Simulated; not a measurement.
in.yaml

```yaml
crystal:
  periodic: [false, false, false]
  atoms:
    - {symbol: N, position_ang: [0.000000, 0.000000, 0.000000]}
    - {symbol: H, position_ang: [0.000000, 0.000000, 1.038535]}
basis:
  gaussian: {orbitals: def2-mTZVP}
magnetization: {spin_polarized: true, initial_magnetization: 0}
hamiltonian: {xc: {name: PBE}}
correlation: {method: bccd_t, electrons: all, diis_vectors: 2}
accuracy: high
scf: {lower_state_search: light}
```

```sh
$ dft run in.yaml --threads 1 --pin off --events-out ev --progress --plain --max-ram 2393MiB
```

Log:

```
326 factors; integrals over basis functions are off by at most 3.9e-9 eV
mean field evaluation 1: about -1497.4042 eV, gradient 1.8e1 eV
mean field evaluation 2: about -1497.4013 eV, gradient 1.8e1 eV
mean field evaluation 4: about -1498.7574 eV, gradient 3.1e0 eV
mean field evaluation 8: about -1498.6941 eV, gradient 4.8e0 eV
mean field evaluation 16: about -1498.7973 eV, gradient 3.6e-9 eV
mean field evaluation 32: about -1500.5768 eV, gradient 2.4e-5 eV
mean field evaluation 64: about -1498.7973 eV, gradient 7.5e-5 eV
mean field -1500.57684757 eV, -55.1451820205 hartree, gradient 8.1e-8 eV, S^2 1.002452; 7 other end points of the search recorded, 0 dependent functions left out
reference -1494.94889284 eV, -54.9383584992 hartree; 4, 4 occupied and 18, 18 virtual orbitals, 326 factors
second order -3.48646741 eV of doubles, -0.15206394 eV of singles
cycle   1  -3.99220990 eV  change   -3.5e-1 eV  update   4.0e-2
cycle   2  -4.14048865 eV  change   -1.5e-1 eV  update   2.5e-2
cycle   3  -4.19195576 eV  change   -5.1e-2 eV  update   2.0e-2
...
cycle  35  -4.41213685 eV  change    5.4e-8 eV  update   8.1e-9
cycle  36  -4.41213683 eV  change    1.8e-8 eV  update   3.5e-9
cycle  37  -4.41213683 eV  change    2.4e-9 eV  update   2.0e-9
cycle  38  -4.41213683 eV  change   -1.6e-9 eV  update   1.5e-9
cycle  39  -4.41213683 eV  change   -2.0e-9 eV  update  9.2e-10
cycle  40  -4.41213683 eV  change   -2.0e-9 eV  update  6.9e-10
cycle  41  -4.41213683 eV  change   -2.1e-9 eV  update  5.4e-10
cycle  42  -4.41213684 eV  change   -2.6e-9 eV  update  4.0e-10
cycle  43  -4.41213684 eV  change   -1.4e-9 eV  update  2.3e-10
cycle  44  -4.41213684 eV  change  -3.1e-10 eV  update  9.6e-11
perturbative correction -0.28075250 eV, -0.0103174641 hartree
WARN: the results are in doubt because among natural orbitals full CI differs from the method by +1.935 eV
Total energy: -1499.64178218 eV, -55.1108190015 hartree
In doubt: among natural orbitals full CI differs from the method by +1.935 eV
```

Ran on 1 thread of Arm Neoverse V1, shared host: 3.1 s wall, 0.09 GiB peak host memory.
